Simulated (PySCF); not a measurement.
H3P, charge -1, doublet, at the geometry of the source list (a state made from the parent by changing its charge; the spin is typed, not shown lowest) (in this run its highest filled SCF level lies above zero, so its values depend strongly on the basis, on diffuse functions most of all). Base run: BLYP/aug-cc-pVDZ in PySCF.

PySCF was given this input:
```python
from pyscf import gto, scf, dft

mol = gto.M(
    atom='''
P     0.04010000   -0.01380000    0.57480000
H    -0.47110000    1.06310000   -0.13430000
H     1.13090000   -0.12590000   -0.27450000
H    -0.69990000   -0.92340000   -0.16600000
''',
    basis='aug-cc-pvdz',
    charge=-1,
    spin=1,
    verbose=4,
)

mf = dft.UKS(mol)
mf.xc = 'blyp'
mf.kernel()
```

Variants of this job, named by their change:

| change | ΔE vs base (mEh) | fitting functions |
|---|---|---|
| base | 0.000 | - |
| auxbasis = even-tempered beta=1.6 | -0.006 | 500 |
| auxbasis = even-tempered beta=2.0 | -0.020 | 346 |
| auxbasis = cc-pvqz-jkfit | -9.801 | 301 |
| auxbasis = def2-svp-ri | -568.9 | 104 |
| auxbasis = cc-pvdz-jkfit | -11.265 | 181 |
| auxbasis = cc-pvtz-jkfit | -10.750 | 211 |
| auxbasis = def2-universal-jkfit | -8.943 | 182 |
| auxbasis = def2-universal-jfit | -10.879 | 84 |
| auxbasis = even-tempered beta=3.0 | -0.833 | 227 |

A fitting set is made for a task (jfit for Coulomb, jkfit for Coulomb and exchange, ri for correlation) and for a family of orbital bases.

Open shells are given as the SCF converged; they aren't shown to be the lowest states, and a large step between rows can be another state.
